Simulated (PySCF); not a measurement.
Isomers of C5H8, one conformer each. Computed, not measured: core-valence-separated Tamm–Dancoff BHandHLYP/aug-pcX-1 (pcseg-1 on H) in PySCF, non-relativistic, gas phase, PBE0-D3(BJ)/def2-SVP geometry. BHandHLYP without relativity tends to put these K edges a few eV too low, so spacings mean more than positions.

P. `CC=C1CC1`
Q. `C(=C)CC=C`
R. `CC1=C(C)C1`
S. `C1C[C@H]2C[C@@H]12`

Main lines, eV (oscillator strength):
1. C K: 283.4 (0.123), 286.2 (0.030), 286.4 (0.055), 286.5 (0.029), 286.9 (0.038)
2. C K: 282.6 (0.112), 282.7 (0.132), 285.7 (0.019), 286.1 (0.020), 286.1 (0.082)
3. C K: 285.7 (0.025), 285.7 (0.011), 285.8 (0.027), 286.0 (0.045), 286.1 (0.021)
4. C K: 283.1 (0.051), 283.1 (0.069), 285.5 (0.007), 285.5 (0.017), 285.9 (0.009)
Listed: the first five lines at most of each edge with a tenth or more of its strongest line's intensity; roots within 0.03 eV on the same or equivalent atoms are summed. Only the lowest roots were sought, and the top ones are left out.

Task: Which spectrum belongs to which isomer?

Result: 1 = R, 2 = Q, 3 = S, 4 = P.
- P: first C line listed at 283.1 eV, hole on the fully substituted alkene carbon (1s→π*).
- Q: first C line listed at 282.6 eV, hole on the terminal =CH2 carbon.
- R: first C line listed at 283.4 eV, hole on the fully substituted alkene carbon.
- S: first C line listed at 285.7 eV, hole on the four-membered-ring carbon.

Task: What are the ground-state energies of the isomers at BHandHLYP/aug-pcX-1 (pcseg-1 on H), relative to the lowest?

Result: P 55.1, Q 0.0, R 95.6, S 53.6 kJ/mol (electronic energies on these geometries, no dispersion or zero-point terms).

Timing: 4 timed runs behind this (inputs of 13 atoms) took 9.4 to 34 s of wall time each, on one thread of Arm Neoverse V2 or Intel Xeon Platinum 8488C (where recorded). Some hosts were shared with other jobs.
